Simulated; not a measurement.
Reaction (substitution at a C–C bond): `CCC(C)CC` + NH₃ → `CCC(C)N` + ethane

Calculated with an electronic-structure code (gas phase, PBE0-D4/def2-TZVP geometries, no zero-point term in ΔE). CCSD(T)/CBS adds triple-zeta CCSD(T) − MP2 to the extrapolated MP2 energy (def2 sets, frozen cores). This one scheme is used for every species. Functionals use def2-TZVPP. B3LYP here is the variant with VWN-RPA as its local correlation; programs differ in this. One conformer a species, not always the lowest.

| level | ΔE (kJ/mol) | difference from CCSD(T)/CBS |
| --- | --- | --- |
| PBE-D4 | 19.1 | -7.1 |
| r2SCAN-D4 | 19.6 | -6.6 |
| PBE0-D4 | 20.7 | -5.5 |
| B3LYP-D4 | 18.9 | -7.3 |
| ωB97X-V | 20.2 | -6.0 |
| ωB97M-V | 22.1 | -4.1 |
| B2PLYP | 16.8 | -9.4 |
| PBE | 13.4 | -12.8 |
| r2SCAN | 17.5 | -8.7 |
| PBE0 | 15.5 | -10.7 |
| B3LYP | 10.3 | -15.9 |
| HF/def2-TZVPP | 8.5 | -17.7 |
| MP2/def2-TZVPP | 28.6 | 2.4 |
| SCS-MP2/def2-TZVPP | 24.0 | -2.2 |
| CCSD/def2-TZVPP | 23.0 | -3.2 |
| CCSD(T)/def2-TZVPP | 24.6 | -1.6 |
| HF/def2-QZVPP | 8.7 | -17.5 |
| MP2/def2-QZVPP | 29.6 | 3.4 |
| SCS-MP2/def2-QZVPP | 24.9 | -1.3 |
| HF/CBS(def2) | 8.8 | -17.4 |
| MP2/CBS(def2) | 30.2 | 4.0 |
| CCSD/CBS(def2) | 24.6 | -1.6 |
| CCSD(T)/CBS | 26.2 | 0 |

Largest T1 diagnostic among the species: 0.009.

The D4 term adds +8.6 kJ/mol with B3LYP and +5.2 kJ/mol with PBE0; it sums over pairs of atoms, weighted by their polarisabilities, and B3LYP, whose exchange is more repulsive, gets the larger term. In def2-TZVPP, CCSD(T) changes the Hartree–Fock value by +16.1 kJ/mol (the triples alone add +1.6 kJ/mol) and MP2 changes it by +20.1 kJ/mol.

CCSD(T)/CBS has its own doubt, a few kJ/mol and more with outer-core shells, so smaller differences from it don't rank the levels.

Wall times of runs on species here (4 to 16 atoms): B97M-V/def2-TZVPP single point (3 runs), 1.2 to 11 s each on 2 to 4 threads; CCSD(T)/def2-QZVPP single point (2 runs), 10 s to 4.8 min each on 2 threads. They ran on AMD EPYC 7R13 or Intel Xeon Platinum 8375C (where recorded). Some hosts were shared, so the times are rough. The program was a development build.
